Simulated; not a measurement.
Rock-salt CdO

The numbers are results of r²SCAN (PAW), not measurements.

Run with plane-wave cutoff 500 eV, 14×14×1 k mesh (along the axes of the cell as run), Fermi–Dirac smearing 0.05 eV, scalar-relativistic PAW data made under PBE.

Cell: relaxed at this level.

surface energy of the (100) face: 0.77 J/m²
work function of the (100) face: 4.79 eV

The slab of 12 atoms is relaxed and unreconstructed.

Computed values are for the static lattice.

Computing time: around 10 core-minutes (rough).
